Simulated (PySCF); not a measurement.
A molecule has these computed properties:

```
Property                                                                                            Result
----------------------------------------------------------------------------------------------  ----------
mean static polarisability (PBE/def2-TZVPD, PySCF; gas phase, geometry TPSSh-D3(BJ)/def2-TZVP)  30.5 bohr³
highest occupied level (PBE/def2-TZVPD, PySCF; gas phase, geometry TPSSh-D3(BJ)/def2-TZVP)        -7.21 eV
dipole moment (PBE/def2-TZVPD, PySCF; gas phase, geometry TPSSh-D3(BJ)/def2-TZVP)                   1.08 D
mean static polarisability (M06-2X/def2-TZVPD, PySCF; gas phase, geometry r2SCAN-D4/def2-TZVP)  28.2 bohr³
orbital gap (M06-2X/def2-TZVPD, PySCF; gas phase, geometry r2SCAN-D4/def2-TZVP)                    8.18 eV
highest occupied level (HF/def2-TZVPD, PySCF; gas phase, geometry TPSSh-D3(BJ)/def2-TZVP)        -11.10 eV
mean static polarisability (B3LYP/def2-TZVPD, PySCF; gas phase, geometry r2SCAN-D4/def2-TZVP)   29.2 bohr³
dipole moment (B3LYP/def2-TZVPD, PySCF; gas phase, geometry r2SCAN-D4/def2-TZVP)                    1.21 D
mean static polarisability (HF/def2-TZVPD, PySCF; gas phase, geometry TPSSh-D3(BJ)/def2-TZVP)   27.4 bohr³
```

Problem. To which candidate do these values belong?
A) HI2Si⁺ cation (SMILES I[SiH+]I)
B) H3Si⁺ cation (SMILES [SiH3+])
C) CH3AlF2 (SMILES [CH3][Al]([F])[F])
D) F2Si (SMILES F[Si]F)

Solution. D, F2Si (SMILES F[Si]F). The others differ: H3Si⁺ cation (SMILES [SiH3+]) has highest occupied level -16.34 eV (PBE/def2-TZVPD, PySCF; gas phase, geometry B3LYP-D3(BJ)/def2-TZVPD) and mean static polarisability 20.7 bohr³ (PBE/def2-TZVPD, PySCF; gas phase, geometry B3LYP-D3(BJ)/def2-TZVPD); HI2Si⁺ cation (SMILES I[SiH+]I) has mean static polarisability 91.6 bohr³ (PBE/def2-TZVPD, PySCF; gas phase, geometry B3LYP-D3(BJ)/def2-SVP) and highest occupied level -12.04 eV (PBE/def2-TZVPD, PySCF; gas phase, geometry B3LYP-D3(BJ)/def2-SVP); CH3AlF2 (SMILES [CH3][Al]([F])[F]) has dipole moment 2.39 D (PBE/def2-TZVPD, PySCF; gas phase, geometry B3LYP-D3(BJ)/def2-SVP) and mean static polarisability 38.6 bohr³ (PBE/def2-TZVPD, PySCF; gas phase, geometry B3LYP-D3(BJ)/def2-SVP).
